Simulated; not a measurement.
Job for the program: R-wB97X-V/def2-TZVPPD on C2H6O (SMILES COC). Files ending in .json are basis or fitting sets from the Basis Set Exchange.

Input:
```yaml
crystal:
  periodic: [false, false, false]
  atoms:
    - {symbol: C, position_ang: [0.70413593, 0.76513287, 4.14546770]}
    - {symbol: O, position_ang: [-0.65422372, 0.48529384, 3.88559690]}
    - {symbol: C, position_ang: [-0.96568467, -0.88204668, 4.04156606]}
    - {symbol: H, position_ang: [1.36418799, 0.21960856, 3.45917535]}
    - {symbol: H, position_ang: [0.97566339, 0.50091282, 5.17568127]}
    - {symbol: H, position_ang: [0.85021757, 1.83424850, 4.00080564]}
    - {symbol: H, position_ang: [-0.38490424, -1.50677875, 3.35113933]}
    - {symbol: H, position_ang: [-2.02490484, -1.00241527, 3.82060509]}
    - {symbol: H, position_ang: [-0.77113459, -1.22082978, 5.06735452]}
basis:
  gaussian:
    orbitals: def2-TZVPPD.json
hamiltonian:
  xc: {name: wB97X-V}
scf: {lower_state_search: off}
```

It printed:

```
WARN dft: RAYON_NUM_THREADS=2 ignored (pool sized by the plan → 2); use --threads N
Functional definition: wB97X-V
these checks for a lower state are left out or cut short: stability, starts, cluster_reference, orbital_swaps, neighbouring_geometries, increment
integrals: 0.12 GiB planned
886 factors; their error is unknown
integrals: 0.15 GiB planned
302 factors; integrals over basis functions are off by at most 1.9e-5 eV
mean field: 1.27 GiB planned
mean field evaluation 1: about -4216.2229 eV, gradient 3.6e1 eV
mean field evaluation 2: about -4217.0505 eV, gradient 3.2e1 eV
mean field evaluation 4: about -4218.8214 eV, gradient 1.4e0 eV
mean field evaluation 8: about -4218.8113 eV, gradient 6.1e-1 eV
mean field evaluation 16: about -4218.8117 eV, gradient 7.8e-6 eV
mean field -4218.81168406 eV, -155.0384697758 hartree, gradient 7.8e-6 eV, S^2 0.000000; 0 other end points of the search recorded, 0 dependent functions left out
reference -4218.81168209 eV, -155.0384697034 hartree; 13, 13 occupied and 203, 203 virtual orbitals, 886 factors
Total energy: -4218.81168209 eV, -155.0384697034 hartree
Checks for a lower state left out: stability, starts, cluster_reference, orbital_swaps, neighbouring_geometries, increment
```

Self-consistency was reached.

Cost: around 6 core-seconds (rough).
